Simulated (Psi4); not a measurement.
# AlH3F− (SMILES [H][Al-]([H])([H])[F]) at M06-2X/cc-pVDZ-DK (sfX2C, sweep point 1)

Aim: the energy change on altering one bond length of AlH3F− at M06-2X/cc-pVDZ-DK (sfX2C, sweep point 1), from 2 runs. 

Program for the calculation: Psi4 1.11.

### Step 1. The system as given

AlH3F−: 5 atoms, total charge -1, spin state singlet. As SMILES, `[H][Al-]([H])([H])[F]`. The shape comes from GFN2-xTB, which is rough for such elements, and wasn't checked as a minimum.

Bond lengths: Al1–F2 1.696 Å, Al1–H3 1.614 Å, Al1–H4 1.615 Å, Al1–H5 1.614 Å. Angles: F2–Al1–H3 108.1°, F2–Al1–H4 108.2°, F2–Al1–H5 108.2°, H3–Al1–H4 110.7°, H3–Al1–H5 110.8°, H4–Al1–H5 110.8°.

### Step 2. A single-point energy at M06-2X/cc-pVDZ-DK (sfX2C, sweep point 1)

The input, alfh3.dat:

```
memory 1600 MB

molecule geom {
  -1 1
  Al    -0.000570     0.000210    -0.037540
  F      0.011440    -0.019350     1.657940
  H      1.529880     0.011490    -0.550320
  H     -0.774560     1.332620    -0.519830
  H     -0.766190    -1.324970    -0.550240
  symmetry c1
}

set {
  basis cc-pVDZ-DK
  puream true
  scf_type pk
  dft_radial_points 99
  dft_spherical_points 590
  relativistic x2c
}

energy("m06-2x")
```

The run is started by

```sh
psi4 -n 1 alfh3.dat alfh3.out
```

alfh3.out:

```text
[...]
  Running in c1 symmetry.
[...]
  Nuclear repulsion =   55.225952683022818
[...]
  Multiplicity = 1
[...]
  Nalpha       = 13
  Nbeta        = 13
[...]
    Number of basis functions: 47
[...]
    WARNING: The X2C and Dirac Hamiltonians have substatially different eigenvalues!
             This is probably caused by the recontraction of the basis set.
[...]
   @RKS iter   1:  -344.55083946006778   -7.14007e-01   9.34636e-03 ADIIS/DIIS
[...]
   @RKS iter   7:  -344.63496899289106   -8.77003e-09   3.00124e-07 DIIS
[...]
    Orbital Energies [Eh]
    ---------------------
    Doubly Occupied:
       1A    -56.734779     2A    -24.993929     3A     -4.154708
       4A     -2.638384     5A     -2.636480     6A     -2.636477
       7A     -1.037568     8A     -0.312676     9A     -0.251858
      10A     -0.251853    11A     -0.213978    12A     -0.115648
      13A     -0.115539
[...]
  @RKS Final Energy:  -344.63496899289106
   => Energetics <=
    Nuclear Repulsion Energy =             55.2259526830228182
    One-Electron Energy =                -595.6075248483913356
    Two-Electron Energy =                 210.3033672883451857
    DFT Exchange-Correlation Energy =     -14.5567641158676846
    Empirical Dispersion Energy =           0.0000000000000000
    VV10 Nonlocal Energy =                  0.0000000000000000
    Total Energy =                       -344.6349689928910607
[...]
 Multipole Moments:
 ------------------------------------------------------------------------------------
     Multipole            Electronic (a.u.)      Nuclear  (a.u.)        Total (a.u.)
 ------------------------------------------------------------------------------------
 L = 1.  Multiply by 2.5417464519 to convert [e a0] to [Debye]
 Dipole X            :          0.0282999           -0.0241240            0.0041759
 Dipole Y            :         -0.0523809            0.0425868           -0.0097940
 Dipole Z            :          4.3619499           -3.6026917            0.7592582
 Magnitude           :                                                    0.7593328
[...]
```

Wall time 6 s (1 thread of Intel Xeon 6975P-C (Granite Rapids), shared host); peak memory 1.2 GiB.

### Step 3. The distorted shape at the same level

The input, alfh3.inp:

```
memory 1600 mb

molecule geom {
  -1 1
  Al     0.154210    -0.266241     0.058907
  F      0.166220    -0.285801     1.754387
  H      1.684660    -0.254961    -0.453873
  H     -0.774560     1.332620    -0.519830
  H     -0.611410    -1.591421    -0.453793
  units angstrom
  symmetry c1
}

set basis cc-pVDZ-DK
set puream true
set scf_type pk
set dft_radial_points 99
set dft_spherical_points 590
set relativistic x2c

e, wfn = energy("m06-2x", return_wfn=True)
print_variables()
```

The run is started by

```sh
psi4 -i alfh3.inp -o alfh3.out -n 1
```

alfh3.out:

```text
[...]
  Running in c1 symmetry.
[...]
  Nuclear repulsion =   54.319494369335068
[...]
  Multiplicity = 1
[...]
  Nalpha       = 13
  Nbeta        = 13
[...]
    Number of basis functions: 47
[...]
    WARNING: The X2C and Dirac Hamiltonians have substatially different eigenvalues!
             This is probably caused by the recontraction of the basis set.
[...]
   @RKS iter   1:  -344.54294690955953   -7.56983e-01   9.26811e-03 DIIS/ADIIS
[...]
   @RKS iter   7:  -344.62401501050584   -1.07991e-08   3.32157e-07 DIIS
[...]
    Orbital Energies [Eh]
    ---------------------
    Doubly Occupied:
       1A    -56.762205     2A    -25.005483     3A     -4.177747
       4A     -2.661500     5A     -2.659732     6A     -2.659500
       7A     -1.048419     8A     -0.320407     9A     -0.262245
      10A     -0.261006    11A     -0.214116    12A     -0.125933
      13A     -0.101028
[...]
  @RKS Final Energy:  -344.62401501050584
   => Energetics <=
    Nuclear Repulsion Energy =             54.3194943693350680
    One-Electron Energy =                -593.4619457742988970
    Two-Electron Energy =                 209.0499114359652708
    DFT Exchange-Correlation Energy =     -14.5314750415073100
    Empirical Dispersion Energy =           0.0000000000000000
    VV10 Nonlocal Energy =                  0.0000000000000000
    Total Energy =                       -344.6240150105058433
[...]
 Multipole Moments:
 ------------------------------------------------------------------------------------
     Multipole            Electronic (a.u.)      Nuclear  (a.u.)        Total (a.u.)
 ------------------------------------------------------------------------------------
 L = 1.  Multiply by 2.5417464519 to convert [e a0] to [Debye]
 Dipole X            :          0.3740480           -0.1662280            0.2078200
 Dipole Y            :         -0.6473806            0.2872164           -0.3601642
 Dipole Z            :          4.5565858           -3.6912401            0.8653457
 Magnitude           :                                                    0.9600680
[...]
```

Wall time 6 s (1 thread of Intel Xeon 6975P-C (Granite Rapids), shared host); peak memory 1.2 GiB.

### Step 4. Summary of results

At M06-2X/cc-pVDZ-DK (sfX2C, sweep point 1):

| quantity | value |
| --- | --- |
| first shape: total energy | -344.63497 Eh |
| first shape: HOMO energy | -3.14 eV |
| first shape: LUMO energy | 6.64 eV |
| first shape: HOMO–LUMO gap (to an unbound level, set by the basis) | 9.79 eV |
| distorted shape: total energy | -344.62402 Eh |
| distorted shape: HOMO energy | -2.75 eV |
| distorted shape: LUMO energy | 6.52 eV |
| distorted shape: HOMO–LUMO gap (to an unbound level, set by the basis) | 9.27 eV |
| energy change with the Al1–H4 bond stretched from 1.615 to 1.938 Å | 0.298 eV |

With the Al1–H4 bond stretched from 1.615 to 1.938 Å the energy rises by 0.30 eV (6.9 kcal/mol). The first shape isn't relaxed at this level, so the change isn't measured from a minimum.
